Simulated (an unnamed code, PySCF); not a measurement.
System: C3H6O2, charge 0, multiplicity 1. SMILES: CCC(=O)O
Geometry from a B3LYP-D3(BJ)/def2-TZVP (unnamed code) optimisation:
```xyz
11

C     -1.9343     0.0872     0.3554
C     -0.7544     0.3524    -0.5673
C      0.5650    -0.0805     0.0182
O      0.7311    -0.5879     1.0962
O      1.5915     0.1712    -0.8309
H     -1.8180     0.6163     1.3009
H     -2.0216    -0.9749     0.5833
H     -2.8622     0.4170    -0.1129
H     -0.8697    -0.1616    -1.5256
H     -0.6681     1.4140    -0.8150
H      2.4015    -0.1308    -0.3911
```
Charge 0, spin multiplicity 1.

M06-2X/6-31G* (5d) beside other levels, property by property. Terms: valence correlation only; UHF or UKS for open shells; spin-orbit terms left out; no dispersion term unless named; non-relativistic; 6-31G* and kin with 6d, 5d where marked; atomisation electronic, to ground-state atoms. Basis-set limits of correlation are two-point, X^-3; Hartree-Fock from the larger set. The bracket is a focal-point correction in the basis named. Ab initio and DFT rows: single points at B3LYP-D3(BJ) geometries (unnamed code), with unscaled harmonic terms from B3LYP/6-31G* (unnamed code) at its own minima, enthalpies of formation by atomisation with measured atoms. A UHF reference is markedly spin-contaminated in at least one set, which strains HF and MP2.

Measured values: CRC Handbook, as tabulated in the package chemicals; they hold spin-orbit and core effects, anharmonicity and other conformers. Coupled cluster (unnamed code) is a level with limits of its own, used here on species with T1 under 0.025 (0.045 for open shells) and stable references: (a) RI-MP2/CBS(aug-cc-pVTZ,aug-cc-pVQZ)+[CCSD(T)-MP2]/aug-cc-pVTZ; (b) RI-MP2/CBS(cc-pVTZ,cc-pVQZ)+[CCSD(T)-MP2]/cc-pVTZ.

```json
[
 {"property": "C-C bond dissociation enthalpy at 298 K, to [CH3] (CH3) + [CH2]C(=O)O (kcal/mol)", "M06-2X/6-31G* (5d) (PySCF)": "90.6", "HF/STO-3G (unnamed code)": "72.9", "HF/3-21G (unnamed code)": "57.5", "HF/6-31G* (unnamed code)": "58.1", "to compare with": "87.4 coupled cluster (b)"},
 {"property": "atomisation energy (kcal/mol)", "M06-2X/6-31G* (5d) (PySCF)": "1097.2", "HF/STO-3G (unnamed code)": "868.4", "HF/3-21G (unnamed code)": "720.3", "HF/6-31G* (unnamed code)": "781.4", "to compare with": "1097.1 coupled cluster (a)"},
 {"property": "enthalpy of formation at 298 K (kcal/mol)", "M06-2X/6-31G* (5d) (PySCF)": "-107.1", "HF/STO-3G (unnamed code)": "121.7", "HF/3-21G (unnamed code)": "269.8", "HF/6-31G* (unnamed code)": "208.7", "to compare with": "-108.9 measured"},
 {"property": "C-C bond dissociation enthalpy at 298 K, to [CH2]C (C2H5) + O=[C]O (kcal/mol)", "M06-2X/6-31G* (5d) (PySCF)": "98.9", "HF/STO-3G (unnamed code)": "80.9", "HF/3-21G (unnamed code)": "74.3", "HF/6-31G* (unnamed code)": "71.2", "to compare with": "95.1 coupled cluster (a)"}
]
```

As the rows show:
- C-C bond dissociation enthalpy at 298 K, to [CH3] (CH3) + [CH2]C(=O)O: M06-2X/6-31G* (5d) lies 3.2 kcal/mol above coupled cluster.
- atomisation energy: M06-2X/6-31G* (5d) lies 0.1 kcal/mol above coupled cluster.
- enthalpy of formation at 298 K: M06-2X/6-31G* (5d) lies 1.8 kcal/mol above the measured value.
- C-C bond dissociation enthalpy at 298 K, to [CH2]C (C2H5) + O=[C]O: M06-2X/6-31G* (5d) lies 3.8 kcal/mol above coupled cluster.

The properties are those with a value to compare with, at most eight drawn at random. No case is left out for the size of its miss. Left out are saddle points of the reference geometry, anions that the best level run finds unbound, excited spin states, species near biochemistry, 298 K rows of species without real B3LYP wavenumbers, cases with under five habitual levels, runs that failed or that the program found above a lower state of the same kind, table entries that another table contradicts, and a share of species set aside by lot.
